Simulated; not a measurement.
The input, for the program:

```yaml
crystal:
  periodic: [false, false, false]
  atoms:
    - {symbol: Ge, position_ang: [0.000000, 0.000000, -2.347399]}
    - {symbol: B, position_ang: [0.000000, 0.000000, -0.374442]}
    - {symbol: N, position_ang: [0.000000, 0.000000, 0.865005]}
    - {symbol: H, position_ang: [0.000000, 0.000000, 1.856836]}
basis:
  gaussian: {orbitals: cc-pVDZ}
magnetization: {spin_polarized: false, initial_magnetization: 5}
correlation: {active_space: {window: {electrons: 2, orbitals: 1}}}
accuracy: high
scf: {lower_state_search: light}
```

```sh
$ dft run in.yaml --threads 1 --pin off --events-out ev --progress --plain --max-ram 2393MiB
```

(1) One thing in this input was set wrong on purpose, beside settings that are merely unusual. What is the gravest fault, and what does the program do?

Results:

(1) Impossible active window. How the run ends: stopped by an error.
```
1163 factors; integrals over basis functions are off by at most 4.4e-9 eV
mean field evaluation 1: about -58630.4280 eV, gradient 1.6e1 eV
mean field evaluation 2: about -58630.4922 eV, gradient 1.6e1 eV
mean field evaluation 4: about -58632.1653 eV, gradient 2.9e0 eV
mean field evaluation 8: about -58632.3801 eV, gradient 1.5e0 eV
mean field evaluation 16: about -58632.4588 eV, gradient 3.5e-1 eV
mean field evaluation 32: about -58632.4617 eV, gradient 1.4e-5 eV
mean field evaluation 64: about -58634.5335 eV, gradient 9.7e-8 eV
mean field evaluation 96: about -58633.9545 eV, gradient 3.3e-5 eV
mean field evaluation 128: about -58634.5322 eV, gradient 3.8e-1 eV
mean field evaluation 160: about -58632.1820 eV, gradient 2.9e0 eV
mean field evaluation 192: about -58632.4617 eV, gradient 1.0e-2 eV
mean field -58634.53348573 eV, -2154.7793616863 hartree, gradient 9.7e-8 eV, S^2 8.750000; 13 other end points of the search recorded, 0 dependent functions left out
reference -58634.53348573 eV, -2154.7793616863 hartree; 25, 20 occupied and 35, 40 virtual orbitals, 1163 factors
Error: 2 electrons in 1 orbitals form no window around the highest filled level of the reference
```

Timing: the run behind this (4 atoms in its input) lasted 7 s of wall time on one thread of Arm Neoverse V1. The host was shared, so the time is rough. The program was a development build.
